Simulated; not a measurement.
## Molecular dynamics of BH$_{3}$O

Input file:

```yaml
crystal:
  periodic: [false, false, false]
  atoms:
    - { symbol: B, position_ang: [0.086718, 0.027017, -0.501025] }
    - { symbol: O, position_ang: [0.684171, -0.430732, 0.97457] }
    - { symbol: H, position_ang: [0.27686, -0.043983, 1.798233] }
    - { symbol: H, position_ang: [1.396047, 0.164285, 0.476318] }
    - { symbol: H, position_ang: [-1.146299, 0.002013, -0.351495] }
basis:
  gaussian: { orbitals: cc-pVDZ }
hamiltonian:
  xc: pbe
  dispersion: d4
md:
  timestep: 0.5
  n_steps: 200
  ensemble: nve
  temperature: 300.0
  initial_velocities: maxwell_boltzmann
  seed: 10245
```

Run as:

```bash
$ dft run input.yaml --threads 1 --pin off --max-ram 2048MiB --backend cpu --events-out ev --progress --plain --runs-dir out
```

It starts at the highest image of a converged band. Of that band: Neighbouring images differ by up to 1.5 eV, so the band resolves the path poorly. A vibrational analysis at the climbing image gives one clearly imaginary mode, 897i cm⁻¹: a first-order saddle point.

Output, in part (step lines, the closing report, with atoms numbered from 0):

```
md step     0: t =     0.00 fs  T =   300.0 K  F+E_penalty+E_count = -2764.64163383 eV  E_kin = 0.116334 eV  conserved = -2764.52529983 eV  (24 SCF iters)
md step     1: t =     0.50 fs  T =   296.7 K  F+E_penalty+E_count = -2764.64036805 eV  E_kin = 0.115068 eV  conserved = -2764.52530028 eV  (29 SCF iters)
md step     2: t =     1.00 fs  T =   287.1 K  F+E_penalty+E_count = -2764.63660723 eV  E_kin = 0.111344 eV  conserved = -2764.52526333 eV  (30 SCF iters)
md step     3: t =     1.50 fs  T =   272.9 K  F+E_penalty+E_count = -2764.63100149 eV  E_kin = 0.105807 eV  conserved = -2764.52519414 eV  (30 SCF iters)
md step     4: t =     2.00 fs  T =   256.8 K  F+E_penalty+E_count = -2764.62469196 eV  E_kin = 0.099584 eV  conserved = -2764.52510809 eV  (30 SCF iters)
md step     5: t =     2.50 fs  T =   242.5 K  F+E_penalty+E_count = -2764.61906580 eV  E_kin = 0.094038 eV  conserved = -2764.52502794 eV  (30 SCF iters)
md step     6: t =     3.00 fs  T =   233.2 K  F+E_penalty+E_count = -2764.61540170 eV  E_kin = 0.090424 eV  conserved = -2764.52497734 eV  (30 SCF iters)
md step     7: t =     3.50 fs  T =   230.9 K  F+E_penalty+E_count = -2764.61450787 eV  E_kin = 0.089536 eV  conserved = -2764.52497228 eV  (29 SCF iters)
[... lines left out ...]
Total energy: -2764.73642567 eV, -101.6021896377 hartree
Atom 0 at     0.057764     0.030591    -0.577792 Å, force    -0.669377    -0.185382     0.486852 eV/Å
Atom 1 at     0.688537    -0.329917     0.992951 Å, force     0.638398    -0.115033    -0.278120 eV/Å
Atom 2 at     0.322963    -0.838405     1.763242 Å, force    -0.184889    -0.039978     0.061419 eV/Å
Atom 3 at     1.646316    -0.565733     0.909520 Å, force    -0.538274     0.230268    -0.049338 eV/Å
Atom 4 at    -1.201464    -0.112020    -0.218192 Å, force     0.754142     0.110125    -0.220813 eV/Å
Dipole moment:     0.235369    -0.433957     0.965129 e Å
```

The steps, from the saved trajectory:

```csv
time (fs),T (K),potential energy less start (eV),conserved less start (meV/atom)
0,300,0.000,0.00
3,233,0.026,0.06
6,282,0.007,0.00
9,272,0.011,0.05
12,353,-0.020,0.03
15,437,-0.053,-0.01
18,368,-0.026,0.06
21,401,-0.039,0.00
24,323,-0.009,0.03
27,288,0.005,0.05
30,359,-0.023,0.00
33,353,-0.021,0.04
36,397,-0.038,0.02
39,359,-0.023,0.03
42,338,-0.014,0.03
45,356,-0.022,0.01
48,264,0.014,0.06
51,309,-0.003,0.00
54,319,-0.007,0.04
57,352,-0.020,0.04
60,418,-0.046,-0.01
63,354,-0.021,0.06
66,398,-0.038,-0.01
69,325,-0.010,0.03
72,275,0.010,0.04
75,252,0.018,-0.01
78,97,0.079,0.07
81,118,0.071,0.01
84,148,0.059,0.05
87,279,0.008,0.03
90,400,-0.039,-0.02
93,362,-0.024,0.06
96,500,-0.077,0.00
99,558,-0.100,0.01
```

The run went to its last step. The conserved energy stayed within 0.072 meV per atom of its start (net change 0.028 meV per atom), so the integration is sound. A run of 0.1 ps of so small a system gives no equilibrium averages. The orbitals stay closed-shell, which can raise the energy where a bond breaks towards radicals; this wasn't checked here.

Between its relaxed ends the band would form O2–H4 and break B1–H4. These pairs go: O2–H4 1.05 → 0.99 Å, B1–H4 1.64 → 2.26 Å. In the last frame they stand as after the step (other bonds may differ from the relaxed reactants and products). It ends as one piece, BH3O. Pairs count as bonded within 1.25 times the sum of covalent radii (0.12 Å more for H–H).

Last frame:

```xyz
5
Properties=species:S:1:pos:R:3
B 0.058 0.031 -0.578
O 0.689 -0.330 0.993
H 0.323 -0.838 1.763
H 1.646 -0.566 0.909
H -1.202 -0.112 -0.218
```

The run took 100 s on 1 thread of Arm Neoverse V2, with other jobs on the host, peak memory 0.078 GiB.
